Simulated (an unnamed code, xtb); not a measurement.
# A geometry optimisation of C4H2F− with r2SCAN-D4/def2-SVPD

The starting geometry of this gas-phase singlet has its atoms placed at random.

| atom | x (Å) | y (Å) | z (Å) |
| --- | --- | --- | --- |
| C | 0.5321 | -1.3367 | -1.7757 |
| C | 0.2690 | 0.2195 | -0.5527 |
| C | -0.0629 | -0.8282 | 0.3161 |
| C | -1.3408 | -1.2973 | -0.6696 |
| F | 1.2234 | -0.8942 | -0.5504 |
| H | 0.0427 | -2.2701 | 0.3159 |
| H | 0.3803 | 0.8960 | 0.2820 |

**Question.** One run relaxed it with r2SCAN-D4/def2-SVPD. What is a likely outcome?

**Answer.** It ends as `[C-]#C/C=C/F`. Distances that change by over a tenth: C3–C4 (1.68 → 1.41 Å), C3–F5 (1.55 → 2.37 Å). Contacts that open: C1–F5 (1.47 → 4.95 Å). Contacts that close: C1–C4 (2.18 → 1.26 Å), C3–H6 (1.45 → 1.10 Å).

The energy falls by 18.02 eV over 20 steps:

| step | E − E(last) (eV) |
| --- | --- |
| 1 | 18.019 |
| 3 | 10.272 |
| 5 | 6.645 |
| 7 | 4.445 |
| 9 | 2.847 |
| 12 | 0.958 |
| 14 | 0.331 |
| 16 | 0.053 |
| 18 | 0.003 |
| 20 | 0.000 |

Final geometry (Å):

```xyz
7

C    -1.7609   -1.5569   -2.1299
C     0.7925   -0.0922    0.0306
C     0.1012   -1.2164   -0.2477
C    -0.8800   -1.3639   -1.2537
F     1.7319   -0.0727    1.0447
H     0.3500   -2.0831    0.3893
H     0.7090    0.8740   -0.4677
```

From the same start GFN2-xTB ends elsewhere, differing in C1–C2 (1.49 against 3.65 Å here).

From so rough a start the end depends on the optimiser's path, so another program may land elsewhere. The end wasn't checked by frequencies. Run with the unnamed code, 42 s on 2 threads of Arm Neoverse V1, on a shared host.
